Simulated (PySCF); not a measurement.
Isomers of C4H6O and their computed core-level spectra.

The calculation used delta-SCF UKS SCAN, pcX-2 on the ionised atom, pcseg-1 elsewhere, spin-free X2C (PySCF 2.14.0). Geometries: PBE0-D3(BJ)/def2-SVP; isolated species, one conformer each.

Line lists (1s up to Mg, 2p3/2 beyond; areas count atoms within a level, one atom standing for each set equivalent by bonding):
1. C 1s: 291.07 (area 1), 291.10 (area 1), 291.12 (area 1), 293.36 (area 1) eV; O 1s: 537.38 eV
2. C 1s: 290.63 (area 1), 290.64 (area 1), 290.66 (area 1), 292.33 (area 1) eV; O 1s: 538.69 eV
3. C 1s: 290.96 (area 2), 292.04 (area 1), 292.40 (area 1) eV; O 1s: 538.13 eV
4. C 1s: 290.26 (area 1), 290.78 (area 1), 291.57 (area 1), 292.41 (area 1) eV; O 1s: 539.04 eV

Structures:
A. `COC1C=C1`
B. `C=C=CCO`
C. `C=CC(C)=O`
D. `C(CCO)#C`

Problem. Which list belongs to which compound?

Solution. 
- 1 = C: another candidate has the same counts of sites, so positions decide. C 1s: 291.07 alkene CH carbon, 291.10 terminal =CH2 carbon, 291.12 methyl carbon next to a carbonyl, 293.36 ketone carbonyl carbon; O 1s: 537.38 ketone oxygen.
- 2 = B: another candidate has the same counts of sites, so positions decide. C 1s: 290.63 outer carbon of cumulated double bonds, 290.64 central carbon of cumulated double bonds, 290.66 outer carbon of cumulated double bonds, 292.33 carbinol carbon (C–OH); O 1s: 538.69 alcohol oxygen.
- 3 = A: no other candidate has these counts of sites. C 1s: 290.96 alkene CH carbon (×2), 292.04 methoxy carbon, 292.40 sp3 carbon bound to oxygen; O 1s: 538.13 ether oxygen.
- 4 = D: another candidate has the same counts of sites, so positions decide. C 1s: 290.26 terminal alkyne carbon, 290.78 alkyne carbon, 291.57 propargylic carbon, 292.41 carbinol carbon (C–OH); O 1s: 539.04 alcohol oxygen.

2 of these hole states are spin-contaminated (⟨S²⟩ up to 0.88, against 0.75; counted from 0.85) and less certain.

Timing: 4 timed runs behind this (inputs of 11 atoms) took 28 to 40 s of wall time each, on one thread of Arm Neoverse V2 (where recorded). Some hosts were shared, so the times are rough.
